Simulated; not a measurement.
The same path of CH6BN + H2 (11 atoms, charge 0, multiplicity 1) was run 3 times with different band settings. Lost on the way: H10–H11. Made: B1–H10, N2–H11.

All numbers below come from RKS B3LYP-D4/6-31G* in the program.

Relaxed end points:

```xyz
11
Properties=species:S:1:pos:R:3
B -0.173 0.588 0.206
N -0.086 0.138 1.528
H -0.848 -0.325 2.007
H 0.737 0.256 2.103
H 0.796 1.135 -0.247
C -1.479 0.389 -0.656
H -2.296 -0.120 -0.128
H -1.859 1.358 -1.009
H -1.255 -0.189 -1.563
H 0.601 -3.271 0.989
H 0.502 -2.534 1.009
```

```xyz
11
Properties=species:S:1:pos:R:3
B -0.022 -0.571 -0.050
N 0.023 -0.397 1.620
H -0.803 -0.811 2.054
H 0.051 0.589 1.885
H 1.021 -0.059 -0.408
C -1.356 0.183 -0.554
H -2.288 -0.242 -0.146
H -1.369 1.262 -0.329
H -1.438 0.100 -1.645
H -0.028 -1.777 -0.201
H 0.847 -0.852 2.014
```

Common settings: movable images 7; climbing image yes; optimiser quadratic models (default); start path through a guess of the saddle point; iteration limit 60; end points relaxed.

| run | spring | force threshold |
| --- | --- | --- |
| 1 | 5.0 eV/Å² | 0.05 eV/Å |
| 2 | 5.0 eV/Å² | 0.5 eV/Å |
| 3 | 0.5 eV/Å² | 0.05 eV/Å |

Q: What does each run give, and how far can it be trusted?

A: Run 1: converged after 15 iterations, highest image 1.955 eV above the first end. Neighbouring images differ by up to 1.5 eV, so the band resolves the path poorly. A vibrational analysis at the climbing image gives one clearly imaginary mode, 1456i cm⁻¹: a first-order saddle point.
Run 2: converged after 11 iterations, highest image 1.985 eV above the first end. The threshold of 0.5 eV/Å is loose, so the images may lie well off the minimum-energy path. Neighbouring images differ by up to 1.5 eV, so the band resolves the path poorly. The order of the stationary point at the top wasn't checked.
Run 3: converged after 18 iterations, highest image 1.955 eV above the first end. Neighbouring images differ by up to 1.5 eV, so the band resolves the path poorly. Another band between the same ends (7 images) ends at a top of the same energy, where a vibrational analysis finds 1 clearly imaginary mode.
The orbitals stay closed-shell, which can raise the energy where a bond breaks towards radicals; this wasn't checked here.

Wall times: B3LYP-D4/6-31G* relaxation (2 runs, 11 atoms), 16 s each; B3LYP-D4/6-31G* vibrational analysis, 40 s; B3LYP-D4/6-31G* path search (3 runs, 11 atoms), 64 s to 1.7 min each. They ran on one thread of AMD EPYC 9R45 (Zen 5). Launch command: `dft run input.yaml --threads 1 --pin off --max-ram 2048MiB --backend cpu --events-out ev --progress --plain --runs-dir out`. This isn't a like-for-like benchmark. The hosts were shared with other jobs. The program was a development build.
